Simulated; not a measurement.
1T (CdI2-type) PbI2 was calculated with r²SCAN (PAW).

Question: Give the computed interlayer binding energy, layer repeat distance and gap between the layers.

Answer: 
interlayer binding energy: 2.6 meV/Å²
layer repeat distance: 7.311 Å
gap between the layers: 3.586 Å

Note: the cell comes from a level without a dispersion term, which matters for the spacing of layers, chains or molecules; the cell has widely spaced layers and the level no dispersion term, so their spacing and the moduli can rest on weak binding.

Spin–orbit coupling is not included; with these elements it can move the gap by several tenths of an eV or more.

Computed values are for the static lattice.
